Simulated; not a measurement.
in.yaml

```yaml
crystal:
  periodic: [false, false, false]
  atoms:
    - {symbol: Li, position_ang: [0.000000, 0.000000, 0.000000]}
    - {symbol: Be, position_ang: [0.000000, 0.000000, 3.226000]}
basis:
  gaussian: {orbitals: def2-SVP}
total_charge: -1
correlation: {method: sc_nevpt2, electrons: outside_noble_gas, active_space: {window: {electrons: 2, orbitals: 2}, states: [{multiplicity: 2, weights: [1, 1, 1, 1, 1, 1, 1, 1, 1, 1, 1, 1, 1, 1, 1, 1, 1, 1, 1, 1, 1, 1, 1, 1, 1, 1, 1, 1, 1, 1]}]}}
scf: {lower_state_search: full}
```

```sh
$ dft run in.yaml --threads 1 --pin off --events-out ev --progress --plain --max-ram 2393MiB
```

How does this run end?

Stopped by an error. The input was made wrong on purpose (impossible set of states or weights), so the run isn't a sound calculation of what was asked.
```
411 factors; integrals over basis functions are off by at most 1.6e-7 eV
mean field evaluation 1: about -597.2788 eV, gradient 4.6e0 eV
mean field evaluation 2: about -597.2710 eV, gradient 4.6e0 eV
mean field evaluation 4: about -597.8139 eV, gradient 8.5e-1 eV
mean field evaluation 8: about -597.8317 eV, gradient 2.1e-3 eV
mean field evaluation 16: about -581.8249 eV, gradient 5.8e0 eV
mean field -597.83173569 eV, -21.9699110618 hartree, gradient 8.1e-6 eV, S^2 0.000000; 0 other end points of the search recorded, 0 dependent functions left out; unrestricted orbitals would lower it
reference -597.83173569 eV, -21.9699110618 hartree; 4, 4 occupied and 14, 14 virtual orbitals, 411 factors
Error: 2 electrons in 2 orbitals have no state of multiplicity 2
```

Timing: the run behind this (2 atoms in its input) lasted 0.09 s of wall time on one thread of Arm Neoverse V2. The host was shared with other jobs. The program was a development build.
